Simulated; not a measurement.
The input, for the program:

```yaml
crystal:
  periodic: [false, false, false]
  atoms:
    - {symbol: Mg, position_ang: [0.000000, 0.000000, 1.428326]}
    - {symbol: Mg, position_ang: [0.000000, 0.000000, -1.428326]}
    - {symbol: H, position_ang: [0.000000, 1.252270, 0.000000]}
    - {symbol: H, position_ang: [0.000000, -1.252270, 0.000000]}
basis:
  gaussian: {orbitals: cc-pVDZ}
total_charge: 1
magnetization: {spin_polarized: false, initial_magnetization: 1}
correlation: {method: ccsdt_q, electrons: outside_noble_gas}
scf: {lower_state_search: off}
output: {forces: true}
```

```sh
$ dft run in.yaml --threads 1 --pin off --events-out ev --progress --plain --max-ram 2393MiB
```

Q: Roughly how long does this take on 1 thread of Arm Neoverse V2, shared host, and how much host memory?

A: 36 s wall and 0.57 GiB.

```
these checks for a lower state are left out or cut short: starts, cluster_reference, orbital_swaps, neighbouring_geometries, increment
870 factors; integrals over basis functions are off by at most 2.0e-7 eV
mean field evaluation 1: about -10887.0987 eV, gradient 8.2e0 eV
mean field evaluation 2: about -10887.1588 eV, gradient 8.2e0 eV
mean field evaluation 4: about -10887.6999 eV, gradient 4.4e-1 eV
mean field evaluation 8: about -10887.7028 eV, gradient 5.6e-2 eV
mean field -10887.70289220 eV, -400.1157013382 hartree, gradient 2.9e-6 eV, S^2 0.750000; 0 other end points of the search recorded, 0 dependent functions left out
10 core orbitals not correlated: weight in the atoms' cores, before any rotation towards them, 1.000 or more for the frozen orbitals, at most 0.000 for the correlated occupied ones
reference -10887.70289220 eV, -400.1157013382 hartree; 3, 2 occupied and 33, 34 virtual orbitals, 870 factors
second order -1.63820475 eV of doubles, -0.03162660 eV of singles
cycle   1  -1.96104651 eV  change   -4.3e-1 eV  update   6.0e-2
cycle   2  -2.22194960 eV  change   -2.6e-1 eV  update   2.9e-2
cycle   3  -2.23723203 eV  change   -1.5e-2 eV  update   8.7e-3
cycle   4  -2.24214720 eV  change   -4.9e-3 eV  update   2.8e-3
cycle   5  -2.24012377 eV  change    2.0e-3 eV  update   1.1e-3
cycle   6  -2.24003531 eV  change    8.8e-5 eV  update   5.1e-4
cycle   7  -2.24061895 eV  change   -5.8e-4 eV  update   1.8e-4
cycle   8  -2.24055695 eV  change    6.2e-5 eV  update   7.2e-5
cycle   9  -2.24051656 eV  change    4.0e-5 eV  update   2.6e-5
cycle  10  -2.24053376 eV  change   -1.7e-5 eV  update   8.8e-6
cycle  11  -2.24053326 eV  change    5.0e-7 eV  update   3.4e-6
cycle  12  -2.24053182 eV  change    1.4e-6 eV  update   1.3e-6
cycle  13  -2.24053146 eV  change    3.6e-7 eV  update   4.3e-7
cycle  14  -2.24053169 eV  change   -2.4e-7 eV  update   1.8e-7
cycle  15  -2.24053166 eV  change    3.1e-8 eV  update   5.9e-8
cycle  16  -2.24053163 eV  change    3.0e-8 eV  update   2.9e-8
perturbative correction -0.00091944 eV, -0.0000337886 hartree
WARN: these amplitudes may be one of several solutions (largest doubles amplitude 0.07, level shift 2.08 eV)
the calculation of the forces begins
Total energy: -10889.94434327 eV, -400.1980731457 hartree
Atom 0 at     0.000000     0.000000     1.428326 Å, force    -0.000000     0.000000    -0.336014 eV/Å
Atom 1 at     0.000000     0.000000    -1.428326 Å, force     0.000000     0.000000     0.336014 eV/Å
Atom 2 at     0.000000     1.252270     0.000000 Å, force    -0.000000     0.143387     0.000000 eV/Å
Atom 3 at     0.000000    -1.252270     0.000000 Å, force     0.000000    -0.143387     0.000000 eV/Å
Dipole moment:     0.000000    -0.000000     0.000000 e Å
Checks for a lower state left out: starts, cluster_reference, orbital_swaps, neighbouring_geometries, increment
```

Forces (eV/Å):
```
Mg   0.000  0.000 -0.336
Mg   0.000  0.000  0.336
H    0.000  0.143  0.000
H    0.000 -0.143  0.000
```
